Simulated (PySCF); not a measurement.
H2Si, SMILES [SiH2], triplet (an excited state: the ground state is a singlet) (CAM-B3LYP/def2-SVP optimised geometry):

```
3

Si    -0.386    -0.653     0.000
H     -1.103     0.653     0.000
H      1.103    -0.653     0.000
```

Calculation: unrestricted CAM-B3LYP/def2-TZVP in PySCF.

Task: What are the frontier orbital energies (α orbitals alone; a β orbital can be the lowest empty one) and the dipole moment?

Result: HOMO-2 -11.99 eV, HOMO-1 -8.74 eV, HOMO -6.84 eV, LUMO 1.67 eV, LUMO+1 2.17 eV; dipole moment 0.07 D.

On the same geometry unrestricted PBE/def2-TZVP in PySCF gives HOMO-2 -9.20 eV, HOMO-1 -6.34 eV, HOMO -4.72 eV, LUMO -0.35 eV, LUMO+1 0.20 eV; dipole moment 0.02 D.

Meta-Löwdin charges at CAM-B3LYP/def2-TZVP: Si1 0.08, H2 -0.04, H3 -0.04.
